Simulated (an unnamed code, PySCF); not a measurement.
Molecule: sum formula H$_{3}$SiO, charge 0, multiplicity 2. It need not be the lowest isomer of its formula. 
Coordinates optimised at B3LYP-D3(BJ)/def2-TZVP (unnamed code):
SMILES: O[SiH2]
```xyz
5

Si    -0.5510    -0.0344    -0.1792
O      1.0248    -0.0911     0.3348
H     -1.3711    -0.1049     1.0565
H     -0.8291     1.2356    -0.9163
H      1.7163     0.0803    -0.3101
```
Charge 0, spin multiplicity 2.


Wanted: enthalpy of formation at 298 K (from the atomisation energy, B3LYP-D3(BJ)/def2-TZVP harmonic zero-point and thermal terms from PySCF, and the atoms' enthalpies of formation in the G2/97 table, which holds older values for B and Si; no spin-orbit terms, and no core term in the frozen-core levels), in kcal/mol. Valence correlation only, unless marked. Open shells are spin-unrestricted. No spin-orbit coupling. Non-relativistic. FCI takes restricted orbitals. The coupled-cluster limit lacks core correlation, which all-electron functionals hold. CBS marks a two-point X^-3 extrapolation of the correlation energy; Hartree-Fock from the larger set (for Q and 5 zeta extrapolated as (X+1)exp(-9√X)). [CCSD(T)-MP2]/basis is that difference in the basis named.

```tsv
level	program	enthalpy of formation at 298 K (kcal/mol)	minus last row
HF/aug-cc-pV(T+d)Z	unnamed code	72.6	101.8
HF/def2-TZVPPD	unnamed code	72.4	101.6
HF/aug-cc-pV(Q+d)Z	unnamed code	71.4	100.6
PBE0/6-31G*	unnamed code	-9.3	19.9
PBE0/def2-TZVPD	unnamed code	-20.7	8.5
r2SCANh-D4/def2-TZVPD	unnamed code + dftd4	-26.5	2.7
HSE06/def2-TZVPD	unnamed code	-21.1	8.1
CAM-B3LYP-D3(BJ)/def2-TZVPD	unnamed code + dftd3	-29.7	-0.5
MP2/def2-SVPD	unnamed code	-8.4	20.8
RI-MP2/def2-QZVPP	unnamed code	-29.7	-0.5
RI-MP2/CBS(def2-TZVPPD,def2-QZVPPD)	unnamed code	-33.6	-4.4
SCS-MP2/cc-pV(Q+d)Z	unnamed code	-30.9	-1.7
SCS-MP2/cc-pV(5+d)Z	unnamed code	-33.7	-4.5
CCSD/aug-cc-pV(D+d)Z	unnamed code	2.6	31.8
CCSD(T)/aug-cc-pV(D+d)Z	unnamed code	-0.8	28.4
CCSD(T)/cc-pV(5+d)Z	unnamed code	-27.2	2.0
CCSDT/cc-pV(D+d)Z	unnamed code	9.3	38.5
FCI/STO-3G	unnamed code	-1.5	27.7
RI-MP2/CBS(def2-TZVPP,def2-QZVPP)+[CCSD(T)-MP2]/def2-SVP	unnamed code	-30.3	-1.1
RI-MP2/CBS(def2-TZVPPD,def2-QZVPPD)+[CCSD(T)-MP2]/def2-SVPD	unnamed code	-28.8	0.4
CCSD(T)/CBS(cc-pV(Q+d)Z,cc-pV(5+d)Z)	unnamed code	-29.2	0.0
```
